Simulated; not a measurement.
Born–Oppenheimer molecular dynamics of CH₃N₂ (6 atoms, charge 0, multiplicity 2). It starts from a rough guess of a transition structure, not a stationary point.

Computed with UKS PBE0-D4/6-31G.

- ensemble: NVE (velocity Verlet)
- time step: 0.5 fs
- steps asked: 150
- starting velocities drawn for: 100 K
- seed: 611111

Frames 5 fs apart, positions in Å, forces in eV/Å.

Velocities at 15.0 fs (Å/ps):

```
H -15.68 60.18 16.63
N -1.72 -0.36 1.14
C 3.65 -16.50 -2.86
N -2.00 11.12 -0.44
H 15.53 0.97 8.88
H 8.41 -14.04 -1.14
```

```xyz
6
Properties=species:S:1:pos:R:3:forces:R:3 time_fs=15.0 energy_less_start_eV=-0.479 T=1018
H 0.155 0.077 -0.750 -0.77 1.94 0.68
N 0.284 -1.136 0.393 0.57 -0.41 0.82
C -0.189 1.206 -0.802 1.18 -3.29 -0.66
N -0.428 2.280 -1.159 -0.55 1.86 -0.13
H 0.900 -0.891 1.217 -0.61 -0.24 -0.71
H -0.562 -1.621 0.743 0.18 0.13 0.00
6
Properties=species:S:1:pos:R:3:forces:R:3 time_fs=20.0 energy_less_start_eV=-0.563 T=1175
H 0.117 0.176 -0.580 0.09 -1.02 0.19
N 0.282 -1.141 0.407 -0.42 -0.70 -0.35
C -0.180 1.171 -0.838 -1.12 6.04 -1.94
N -0.435 2.315 -1.152 0.85 -4.36 1.27
H 0.894 -0.925 1.179 0.61 0.09 0.82
H -0.514 -1.691 0.754 -0.01 -0.06 0.02
6
Properties=species:S:1:pos:R:3:forces:R:3 time_fs=25.0 energy_less_start_eV=-0.104 T=303
H 0.113 0.001 -0.392 -0.73 2.10 -1.32
N 0.280 -1.153 0.421 0.83 0.35 1.22
C -0.186 1.223 -0.901 1.88 -7.67 2.55
N -0.433 2.304 -1.130 -1.28 5.47 -1.38
H 0.945 -0.967 1.222 -0.57 -0.25 -0.86
H -0.468 -1.769 0.764 -0.12 -0.01 -0.21
6
Properties=species:S:1:pos:R:3:forces:R:3 time_fs=30.0 energy_less_start_eV=-0.421 T=904
H -0.041 0.278 -0.497 0.82 -3.68 0.95
N 0.283 -1.165 0.449 -0.98 -0.43 -0.53
C -0.169 1.179 -0.927 -2.05 8.62 -1.77
N -0.444 2.344 -1.122 1.18 -4.43 0.35
H 0.956 -1.046 1.184 0.81 -0.07 0.95
H -0.435 -1.851 0.731 0.22 -0.02 0.05
6
Properties=species:S:1:pos:R:3:forces:R:3 time_fs=35.0 energy_less_start_eV=-0.463 T=992
H -0.077 0.068 -0.543 0.35 2.69 -1.00
N 0.280 -1.179 0.477 0.72 -0.21 1.00
C -0.176 1.234 -0.968 0.29 -5.52 1.64
N -0.442 2.342 -1.114 -0.48 3.07 -0.66
H 1.038 -1.157 1.224 -0.85 0.04 -0.97
H -0.369 -1.946 0.705 -0.02 -0.08 -0.01
6
Properties=species:S:1:pos:R:3:forces:R:3 time_fs=40.0 energy_less_start_eV=-0.755 T=1547
H -0.019 0.149 -0.690 -0.03 1.36 -0.23
N 0.280 -1.200 0.514 -1.07 -0.56 -0.80
C -0.186 1.233 -0.991 -0.19 -0.72 0.39
N -0.443 2.372 -1.113 0.20 -0.39 -0.13
H 1.040 -1.255 1.163 1.15 0.14 0.89
H -0.299 -2.043 0.674 -0.07 0.17 -0.11
6
Properties=species:S:1:pos:R:3:forces:R:3 time_fs=45.0 energy_less_start_eV=-0.682 T=1405
H 0.132 0.182 -0.812 -0.79 1.31 0.06
N 0.274 -1.228 0.547 1.35 -0.34 0.49
C -0.204 1.240 -1.012 0.34 1.22 -0.12
N -0.444 2.401 -1.117 0.31 -2.34 0.15
H 1.142 -1.317 1.167 -1.16 0.12 -0.68
H -0.247 -2.117 0.626 -0.05 0.03 0.11
6
Properties=species:S:1:pos:R:3:forces:R:3 time_fs=50.0 energy_less_start_eV=-0.501 T=1063
H 0.175 0.181 -0.838 -1.45 2.63 -0.15
N 0.280 -1.263 0.581 -1.01 -0.08 -1.25
C -0.219 1.284 -1.040 2.15 -5.52 0.64
N -0.441 2.405 -1.119 -0.86 2.98 -0.31
H 1.117 -1.356 1.114 1.27 -0.08 0.98
H -0.208 -2.172 0.596 -0.11 0.08 0.09
6
Properties=species:S:1:pos:R:3:forces:R:3 time_fs=55.0 energy_less_start_eV=-0.735 T=1501
H 0.054 0.284 -0.798 -0.11 -0.42 0.07
N 0.283 -1.299 0.603 1.23 -0.08 0.31
C -0.211 1.287 -1.065 -0.05 1.40 0.31
N -0.448 2.438 -1.125 0.10 -0.98 -0.23
H 1.190 -1.401 1.163 -1.24 0.04 -0.61
H -0.189 -2.220 0.591 0.07 0.04 0.16
6
Properties=species:S:1:pos:R:3:forces:R:3 time_fs=60.0 energy_less_start_eV=-0.267 T=616
H -0.013 0.114 -0.700 -0.52 3.59 -0.99
N 0.296 -1.336 0.622 -1.09 0.10 -1.31
C -0.210 1.321 -1.087 0.52 -3.98 1.72
N -0.456 2.464 -1.135 0.03 0.21 -0.34
H 1.128 -1.438 1.164 1.31 0.09 0.93
H -0.168 -2.255 0.615 -0.24 0.00 0.00
6
Properties=species:S:1:pos:R:3:forces:R:3 time_fs=65.0 energy_less_start_eV=-0.321 T=716
H -0.164 0.424 -0.729 0.71 -5.93 1.80
N 0.305 -1.373 0.629 0.91 -0.07 0.53
C -0.204 1.320 -1.085 -1.55 8.56 -1.33
N -0.461 2.482 -1.151 0.88 -2.71 -0.37
H 1.173 -1.454 1.254 -1.15 0.00 -0.75
H -0.184 -2.290 0.648 0.19 0.16 0.11
6
Properties=species:S:1:pos:R:3:forces:R:3 time_fs=70.0 energy_less_start_eV=-0.138 T=370
H -0.181 0.185 -0.635 0.39 3.59 -1.43
N 0.320 -1.409 0.638 -1.15 0.32 -1.15
C -0.217 1.381 -1.081 0.59 -9.05 2.58
N -0.457 2.485 -1.174 -0.83 5.19 -0.85
H 1.093 -1.463 1.268 1.21 0.11 0.91
H -0.179 -2.303 0.697 -0.22 -0.17 -0.06
```

Of the whole run (75 fs, mean temperature of the second half 894 K): The conserved energy stayed within 2.2 meV per atom of its start (net change 0.86 meV per atom), so the integration is sound. The system heated up, since it started high on the potential surface and ran downhill. A run of 0.075 ps of so small a system gives no equilibrium averages. Limits of this set-up: no polarisation functions.

Run time: 7.1 min on 1 thread of AMD EPYC (Zen 3) (shared host), peak memory 0.11 GiB.
